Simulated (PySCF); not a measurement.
Geometries of 3 isomers of C4H7NO, from PBE0-D3(BJ)/def2-SVP geometry optimisation, gas phase (PySCF 2.14.0). One conformer each, no zero-point energy, no frequencies.

Question: Which is lowest in electronic energy at this level?
A.
```xyz
13
angstrom
C     -0.435    1.424    0.754
C      0.140    0.405    0.095
C     -0.648   -0.624   -0.651
N      1.539    0.290    0.097
C      2.334   -0.652   -0.492
O      1.979   -1.597   -1.153
H      0.155    2.169    1.295
H     -1.519    1.532    0.763
H     -0.462   -1.633   -0.257
H     -0.361   -0.656   -1.712
H     -1.717   -0.393   -0.569
H      2.032    1.008    0.615
H      3.411   -0.438   -0.283
```
B.
```xyz
13
angstrom
C      2.144    0.024   -0.075
C      0.667   -0.095   -0.026
N     -0.007   -1.171   -0.001
C     -1.408   -0.786    0.028
C     -1.393    0.757    0.071
O     -0.005    1.082   -0.009
H      2.594   -0.974   -0.100
H      2.447    0.594   -0.966
H      2.508    0.576    0.805
H     -1.924   -1.180   -0.864
H     -1.910   -1.230    0.903
H     -1.917    1.230   -0.773
H     -1.798    1.173    1.008
```
C.
```xyz
13
angstrom
N      1.616    1.528    0.053
C      0.618    0.748    0.546
O      0.270    0.791    1.710
C     -0.026   -0.167   -0.446
C     -0.513   -1.492    0.084
C     -1.498   -0.432   -0.252
H      2.087    2.159    0.686
H      1.910    1.484   -0.911
H      0.354   -0.140   -1.472
H     -0.318   -1.675    1.144
H     -0.423   -2.360   -0.574
H     -2.112   -0.543   -1.149
H     -1.964    0.099    0.582
```

Answer: C. That is `NC(=O)C1CC1` (cyclopropanecarboxamide), 4.7 kcal/mol below the next.

| SMILES | atoms numbered as above | E (Eh) | relative (kcal/mol) | relative (kJ/mol) | dipole (D) |
| --- | --- | --- | --- | --- | --- |
| NC(=O)C1CC1 | [NH2:1][C:2](=[O:3])[CH:4]1[CH2:5][CH2:6]1 | -286.08288 | 0.0 | 0.0 | 3.64 |
| C=C(C)NC=O | [CH2:1]=[C:2]([CH3:3])[NH:4][CH:5]=[O:6] | -286.07544 | 4.7 | 19.5 | 2.77 |
| CC1=NCCO1 | [CH3:1][C:2]1=[N:3][CH2:4][CH2:5][O:6]1 | -286.07388 | 5.7 | 23.6 | 1.32 |

As drawn, the lowest has a three-membered ring, a C=O bond and an N–H bond, which the highest lacks; the highest has a C=N bond, which the lowest lacks.

Run times: 3 timed runs behind this (PBE0-D3(BJ)/def2-SVP geometry optimisation; inputs of 13 atoms) took 29 to 50 s of wall time each, on one thread of AMD EPYC 9R45 or Intel Xeon Platinum 8488C (where recorded). Some hosts were shared with other jobs.
